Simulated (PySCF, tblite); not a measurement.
# C₂H₃N: changes of charge, part 3 of 3

tblite 0.8.0 and PySCF 2.14.0. Atoms count from 0. The steps go on from the part before.

## (25) Single point (C2H3N− (doublet)): M06/def2-SVP

Geometry: PBE0-D3(BJ)/ma-def2-SVP, that of another charge or spin state.

Job settings and geometry (Å):

```
{"job": {"kind": "sp", "xc": "M06", "basis": "def2-SVP", "grid": 2}, "charge": -1, "multiplicity": 2}
C      0.826530    -0.008464     0.058005
N      0.335184    -0.875839    -0.696517
C     -0.616800     0.077786     0.001442
H      1.806401     0.319458     0.413194
H     -1.110589     0.830230    -0.626171
H     -1.236433    -0.341282     0.804229
```

Output:

```text
final grid: 49528 points
cycle   1  E = -132.3258758587  dE =  2.576e-02  |g| = 3.903e-01  |ddm| = 1.138e+00
cycle   2  E = -132.2632164815  dE =  6.266e-02  |g| = 5.371e-01  |ddm| = 1.213e+00
cycle   3  E = -132.4020410885  dE = -1.388e-01  |g| = 6.538e-02  |ddm| = 6.052e-01
cycle   4  E = -132.4039350355  dE = -1.894e-03  |g| = 1.469e-02  |ddm| = 7.380e-02
cycle   5  E = -132.4040372118  dE = -1.022e-04  |g| = 3.635e-03  |ddm| = 2.529e-02
cycle   6  E = -132.4040435944  dE = -6.383e-06  |g| = 1.290e-03  |ddm| = 8.512e-03
cycle   7  E = -132.4040450180  dE = -1.424e-06  |g| = 3.425e-04  |ddm| = 6.783e-03
cycle   8  E = -132.4040452481  dE = -2.301e-07  |g| = 8.155e-05  |ddm| = 4.600e-03
cycle   9  E = -132.4040452701  dE = -2.197e-08  |g| = 1.999e-05  |ddm| = 1.715e-03
cycle  10  E = -132.4040452709  dE = -8.164e-10  |g| = 5.799e-06  |ddm| = 2.839e-04
converged SCF energy = -132.4040452709
```

Wall time 2.8 s (1 thread of Arm Neoverse V1, shared host).

## (26) Changes of charge: M06/def2-SVP

This step combines the energies above: geometries from PBE0-D3(BJ)/ma-def2-SVP, zero-point and thermal terms from PBE0-D3(BJ)/ma-def2-SVP.

Job settings and geometry (Å):

```
{"job": {"kind": "rx", "dirs": [1, -1], "geom": {"xc": "PBE0", "basis": "ma-def2-SVP", "d3": "d3bj", "grid": 1}, "hess": 1, "level": {"xc": "M06", "basis": "def2-SVP", "grid": 2, "solvents": ["acetonitrile"]}}, "charge": 0, "multiplicity": 1}
C      0.826530    -0.008464     0.058005
N      0.335184    -0.875839    -0.696517
C     -0.616800     0.077786     0.001442
H      1.806401     0.319458     0.413194
H     -1.110589     0.830230    -0.626171
H     -1.236433    -0.341282     0.804229
```

Output (the driver's rows laid out field by field):

```text
ionisation and electron attachment, M06/def2-SVP // PBE0-D3(BJ)/ma-def2-SVP

row 1
  change                  oxidation
  charge                  1
  multiplicity            2
  vertical_ev             10.6834
  vertical_s2             0.759
  formula                 C2H3N
  smiles                  C1=[N+]C1
  kept                    yes
  pieces                  1
  point_group             Cs
  adiabatic_electronic_ev 10.1209
  adiabatic_ev            10.0598
  free_energy_ev          10.0373
  s2                      0.754
  bonds_moved             0 2 1.447 1.677; 1 2 1.518 1.444; 0 1 1.25 1.209; 0 3 1.093 1.099
  spin_on                 2 C 0.448; 1 N 0.412; 0 C 0.165
  charge_moved            1 N 0.273; 0 C 0.204; 2 C 0.192; 3 H 0.129
  vertical_back_ev        9.0933
  relaxation_parent_ev    1.0275
  relaxation_ion_ev       0.5626
  reorganisation_ev       1.5901
  solution                solvent acetonitrile, absolute_potential_v 7.2969, solvation_parent_kj -16.15, solvation_ion_kj -280.56

row 2
  change                  reduction
  charge                  -1
  multiplicity            2
  vertical_ev             -2.2799
  vertical_s2             0.754
```

Run time: 16 s. Hardware: 1 thread of Arm Neoverse V1, shared host.

Energy taken up on oxidation, or given off on reduction (eV; adiabatic with zero-point energy):

```csv
change,product,vertical,adiabatic,free energy,reorganisation,⟨S²⟩
oxidation (multiplicity 2),C1=[N+]C1,10.68,10.06,10.04,1.59,0.75
reduction (multiplicity 2),–,-2.28,–,–,–,–
```

On oxidation to multiplicity 2 charge changes most on N1 (+0.27 e), C0 (+0.20 e), C2 (+0.19 e); the spin sits on C2 (0.45), N1 (0.41), C0 (0.17); the bond C0–C2 goes from 1.447 to 1.677 Å; the absolute potential is 7.30 V in acetonitrile.

## (27) Single point (C2H3N): B97-2/ma-def2-TZVP

Geometry: PBE0-D3(BJ)/ma-def2-SVP.

Job settings and geometry (Å):

```
{"job": {"kind": "sp", "xc": "B97-2", "basis": "ma-def2-TZVP", "grid": 2}, "charge": 0, "multiplicity": 1}
C      0.826530    -0.008464     0.058005
N      0.335184    -0.875839    -0.696517
C     -0.616800     0.077786     0.001442
H      1.806401     0.319458     0.413194
H     -1.110589     0.830230    -0.626171
H     -1.236433    -0.341282     0.804229
```

Output:

```text
coarse grid: 5096 points
cycle   1  E = -132.6748204628  dE =  3.846e-01  |g| = 2.624e-01  |ddm| = 1.810e+00
cycle   2  E = -132.6341047566  dE =  4.072e-02  |g| = 5.104e-01  |ddm| = 7.592e-01
cycle   3  E = -132.6933099263  dE = -5.921e-02  |g| = 5.929e-02  |ddm| = 4.328e-01
cycle   4  E = -132.6939134043  dE = -6.035e-04  |g| = 3.025e-02  |ddm| = 5.280e-02
cycle   5  E = -132.6941122218  dE = -1.988e-04  |g| = 6.161e-03  |ddm| = 2.405e-02
cycle   6  E = -132.6941200523  dE = -7.831e-06  |g| = 2.016e-03  |ddm| = 6.253e-03
final grid: 49528 points
cycle   7  E = -132.6846316306  dE = -2.872e-05  |g| = 3.085e-03  |ddm| = 3.601e-02
cycle   8  E = -132.6846299141  dE =  1.716e-06  |g| = 4.020e-03  |ddm| = 5.417e-03
cycle   9  E = -132.6846337888  dE = -3.875e-06  |g| = 4.183e-04  |ddm| = 3.194e-03
cycle  10  E = -132.6846338115  dE = -2.267e-08  |g| = 2.764e-04  |ddm| = 4.425e-04
cycle  11  E = -132.6846338266  dE = -1.515e-08  |g| = 8.320e-05  |ddm| = 2.092e-04
cycle  12  E = -132.6846338282  dE = -1.575e-09  |g| = 4.851e-06  |ddm| = 6.653e-05
converged SCF energy = -132.6846338282
```

Wall time 1.7 s (1 thread of Arm Neoverse V1, shared host).

## (28) Single point (C2H3N+ (doublet)): B97-2/ma-def2-TZVP

Geometry: PBE0-D3(BJ)/ma-def2-SVP, that of another charge or spin state.

The job, as its differences from that of step 27:

```diff
@@ -1,2 +1,2 @@
-{"job": {"kind": "sp", "xc": "B97-2", "basis": "ma-def2-TZVP", "grid": 2}, "charge": 0, "multiplicity": 1}
+{"job": {"kind": "sp", "xc": "B97-2", "basis": "ma-def2-TZVP", "grid": 2}, "charge": 1, "multiplicity": 2}
 C      0.826530    -0.008464     0.058005
```

Output:

```text
final grid: 49528 points
cycle   1  E = -132.2970974349  dE =  3.342e-11  |g| = 3.658e-05  |ddm| = 3.646e-05
converged SCF energy = -132.2970974349
```

Wall time 9.1 s (1 thread of Arm Neoverse V1, shared host).

## (29) Single point (C2H3N): B97-2/ma-def2-TZVP

Geometry: PBE0-D3(BJ)/ma-def2-SVP, that of another charge or spin state.

Job settings and geometry (Å):

```
{"job": {"kind": "sp", "xc": "B97-2", "basis": "ma-def2-TZVP", "grid": 2}, "charge": 0, "multiplicity": 1}
C      0.958549    -0.075677     0.001926
N      0.277042    -0.810596    -0.673645
C     -0.713944     0.033438    -0.049748
H      1.864382     0.361016     0.444669
H     -1.123526     0.862550    -0.639817
H     -1.247461    -0.362616     0.822966
```

Output:

```text
coarse grid: 5096 points
cycle   1  E = -132.6273584751  dE =  3.835e-01  |g| = 3.293e-01  |ddm| = 1.819e+00
cycle   2  E = -132.5468698945  dE =  8.049e-02  |g| = 6.856e-01  |ddm| = 1.009e+00
cycle   3  E = -132.6569002883  dE = -1.100e-01  |g| = 4.247e-02  |ddm| = 5.770e-01
cycle   4  E = -132.6572378999  dE = -3.376e-04  |g| = 2.092e-02  |ddm| = 5.966e-02
cycle   5  E = -132.6573396116  dE = -1.017e-04  |g| = 5.942e-03  |ddm| = 1.914e-02
cycle   6  E = -132.6573467398  dE = -7.128e-06  |g| = 2.581e-03  |ddm| = 6.238e-03
final grid: 49528 points
cycle   7  E = -132.6480001057  dE = -2.967e-05  |g| = 3.406e-03  |ddm| = 3.826e-02
cycle   8  E = -132.6479948276  dE =  5.278e-06  |g| = 5.640e-03  |ddm| = 6.767e-03
cycle   9  E = -132.6480029946  dE = -8.167e-06  |g| = 6.104e-04  |ddm| = 4.105e-03
cycle  10  E = -132.6480030570  dE = -6.244e-08  |g| = 3.161e-04  |ddm| = 6.325e-04
cycle  11  E = -132.6480030771  dE = -2.006e-08  |g| = 6.645e-05  |ddm| = 2.575e-04
cycle  12  E = -132.6480030781  dE = -1.024e-09  |g| = 8.281e-06  |ddm| = 6.172e-05
converged SCF energy = -132.6480030781
```

It took 1.7 s on 1 thread of Arm Neoverse V1, shared host.

## (30) Single point (C2H3N+ (doublet), C1=[N+]C1): B97-2/ma-def2-TZVP

Geometry: PBE0-D3(BJ)/ma-def2-SVP.

The job, as its differences from that of step 29:

```diff
@@ -1,2 +1,2 @@
-{"job": {"kind": "sp", "xc": "B97-2", "basis": "ma-def2-TZVP", "grid": 2}, "charge": 0, "multiplicity": 1}
+{"job": {"kind": "sp", "xc": "B97-2", "basis": "ma-def2-TZVP", "grid": 2}, "charge": 1, "multiplicity": 2}
 C      0.958549    -0.075677     0.001926
```

Output:

```text
final grid: 49528 points
cycle   1  E = -132.2774520176  dE = -3.066e-03  |g| = 3.027e-01  |ddm| = 4.516e-01
cycle   2  E = -132.1899858334  dE =  8.747e-02  |g| = 5.324e-01  |ddm| = 4.732e-01
cycle   3  E = -132.3129023958  dE = -1.229e-01  |g| = 1.151e-01  |ddm| = 3.447e-01
cycle   4  E = -132.3189498506  dE = -6.047e-03  |g| = 1.034e-02  |ddm| = 6.516e-02
cycle   5  E = -132.3189809452  dE = -3.109e-05  |g| = 6.658e-03  |ddm| = 1.097e-02
cycle   6  E = -132.3190046067  dE = -2.366e-05  |g| = 1.459e-03  |ddm| = 4.975e-03
cycle   7  E = -132.3190064774  dE = -1.871e-06  |g| = 4.848e-04  |ddm| = 1.567e-03
cycle   8  E = -132.3190071223  dE = -6.449e-07  |g| = 1.838e-04  |ddm| = 1.250e-03
cycle   9  E = -132.3190072583  dE = -1.360e-07  |g| = 7.246e-05  |ddm| = 5.877e-04
cycle  10  E = -132.3190072767  dE = -1.838e-08  |g| = 1.931e-05  |ddm| = 2.532e-04
cycle  11  E = -132.3190072775  dE = -7.632e-10  |g| = 8.214e-06  |ddm| = 4.930e-05
converged SCF energy = -132.3190072775
```

Wall time 3.9 s (1 thread of Arm Neoverse V1, shared host).

## (31) Single point (C2H3N− (doublet)): B97-2/ma-def2-TZVP

Geometry: PBE0-D3(BJ)/ma-def2-SVP, that of another charge or spin state.

Job settings and geometry (Å):

```
{"job": {"kind": "sp", "xc": "B97-2", "basis": "ma-def2-TZVP", "grid": 2}, "charge": -1, "multiplicity": 2}
C      0.826530    -0.008464     0.058005
N      0.335184    -0.875839    -0.696517
C     -0.616800     0.077786     0.001442
H      1.806401     0.319458     0.413194
H     -1.110589     0.830230    -0.626171
H     -1.236433    -0.341282     0.804229
```

Output:

```text
final grid: 49528 points
cycle   1  E = -132.3839883852  dE =  1.940e-01  |g| = 6.540e-01  |ddm| = 4.297e+01
cycle   2  E = -131.8204772291  dE =  5.635e-01  |g| = 1.283e+00  |ddm| = 4.299e+01
cycle   3  E = -132.5863497030  dE = -7.659e-01  |g| = 2.496e-01  |ddm| = 1.144e+00
cycle   4  E = -132.6168053650  dE = -3.046e-02  |g| = 2.000e-01  |ddm| = 3.938e+01
cycle   5  E = -132.6343585852  dE = -1.755e-02  |g| = 1.246e-01  |ddm| = 2.161e+01
cycle   6  E = -132.6426596247  dE = -8.301e-03  |g| = 5.993e-02  |ddm| = 1.181e+01
cycle   7  E = -132.6452875750  dE = -2.628e-03  |g| = 1.675e-02  |ddm| = 1.215e+01
cycle   8  E = -132.6456036032  dE = -3.160e-04  |g| = 2.651e-03  |ddm| = 8.323e+00
cycle   9  E = -132.6456834225  dE = -7.982e-05  |g| = 1.971e-03  |ddm| = 5.808e+00
cycle  10  E = -132.6457453706  dE = -6.195e-05  |g| = 1.163e-03  |ddm| = 6.454e+00
cycle  11  E = -132.6457775204  dE = -3.215e-05  |g| = 4.859e-04  |ddm| = 5.379e+00
cycle  12  E = -132.6457808567  dE = -3.336e-06  |g| = 1.888e-04  |ddm| = 1.078e+00
cycle  13  E = -132.6457811957  dE = -3.390e-07  |g| = 1.539e-04  |ddm| = 2.197e+00
cycle  14  E = -132.6457814335  dE = -2.378e-07  |g| = 7.307e-05  |ddm| = 1.010e+00
cycle  15  E = -132.6457814742  dE = -4.077e-08  |g| = 5.148e-05  |ddm| = 7.285e-01
cycle  16  E = -132.6457814777  dE = -3.419e-09  |g| = 2.851e-05  |ddm| = 1.990e-01
converged SCF energy = -132.6457814777
```

Wall time 5.6 s (1 thread of Arm Neoverse V1, shared host).

## (32) Changes of charge: B97-2/ma-def2-TZVP

This step combines the energies above: geometries from PBE0-D3(BJ)/ma-def2-SVP, zero-point and thermal terms from PBE0-D3(BJ)/ma-def2-SVP.

Job settings and geometry (Å):

```
{"job": {"kind": "rx", "dirs": [1, -1], "geom": {"xc": "PBE0", "basis": "ma-def2-SVP", "d3": "d3bj", "grid": 1}, "hess": 1, "level": {"xc": "B97-2", "basis": "ma-def2-TZVP"}}, "charge": 0, "multiplicity": 1}
C      0.826530    -0.008464     0.058005
N      0.335184    -0.875839    -0.696517
C     -0.616800     0.077786     0.001442
H      1.806401     0.319458     0.413194
H     -1.110589     0.830230    -0.626171
H     -1.236433    -0.341282     0.804229
```

Output (the driver's rows laid out field by field):

```text
ionisation and electron attachment, B97-2/ma-def2-TZVP // PBE0-D3(BJ)/ma-def2-SVP

row 1
  change                  oxidation
  charge                  1
  multiplicity            2
  vertical_ev             10.5454
  vertical_s2             0.759
  formula                 C2H3N
  smiles                  C1=[N+]C1
  kept                    yes
  pieces                  1
  point_group             Cs
  adiabatic_electronic_ev 9.9492
  adiabatic_ev            9.8882
  free_energy_ev          9.8657
  s2                      0.755
  bonds_moved             0 2 1.447 1.677; 1 2 1.518 1.444; 0 1 1.25 1.209; 0 3 1.093 1.099
  spin_on                 2 C 0.455; 1 N 0.4; 0 C 0.176
  charge_moved            1 N 0.287; 2 C 0.2; 0 C 0.196; 3 H 0.124
  vertical_back_ev        8.9524
  relaxation_parent_ev    0.9968
  relaxation_ion_ev       0.5962
  reorganisation_ev       1.593

row 2
  change                  reduction
  charge                  -1
  multiplicity            2
  vertical_ev             -1.0572
  vertical_s2             0.751
```

It took 22 s on 1 thread of Arm Neoverse V1, shared host.

Energy taken up on oxidation, or given off on reduction (eV; adiabatic with zero-point energy):

```csv
change,product,vertical,adiabatic,free energy,reorganisation,⟨S²⟩
oxidation (multiplicity 2),C1=[N+]C1,10.55,9.89,9.87,1.59,0.76
reduction (multiplicity 2),–,-1.06,–,–,–,–
```

On oxidation to multiplicity 2 charge changes most on N1 (+0.29 e), C2 (+0.20 e), C0 (+0.20 e); the spin sits on C2 (0.46), N1 (0.40), C0 (0.18); the bond C0–C2 goes from 1.447 to 1.677 Å.

## (33) What came out

What follows sums up all 3 parts.

```
                                     quantity                                                      value
    strongest single infrared mode (GFN2-xTB)                                       1799 cm⁻¹, 39 km/mol
                 zero-point energy (GFN2-xTB)                                              27.8 kcal/mol
                                  point group                                                         Cs
         rotational constants (main isotopes)                                    35.95, 22.67, 15.36 GHz
ionisation energy (wB97X-D3(BJ)/ma-def2-TZVP)                      vertical 10.69 eV, adiabatic 10.02 eV
electron affinity (wB97X-D3(BJ)/ma-def2-TZVP)  vertical -1.08 eV (unbound: the value hangs on the basis)
             ionisation energy (M06/def2-SVP)                      vertical 10.68 eV, adiabatic 10.06 eV
             electron affinity (M06/def2-SVP)  vertical -2.28 eV (unbound: the value hangs on the basis)
       ionisation energy (B97-2/ma-def2-TZVP)                       vertical 10.55 eV, adiabatic 9.89 eV
       electron affinity (B97-2/ma-def2-TZVP)  vertical -1.06 eV (unbound: the value hangs on the basis)
```

No mode is imaginary among the 12: a minimum at this level. The strongest single mode, at 1799 cm⁻¹, moves mainly N1 and C0. GFN2-xTB is a fitted tight-binding method: band positions and strengths are rough. Its intensities can rank the bands wrongly. Relaxing lowered the energy by 0.049 eV in 3 steps; the close pair that moved most is C0–H3, from 1.063 to 1.093 Å (PBE0/ma-def2-SVP). At wB97X-D3(BJ)/ma-def2-TZVP, relaxation with the zero-point term after oxidation moves the energy taken up from 10.69 eV (vertical) to 10.02 eV (adiabatic, with zero-point energy).
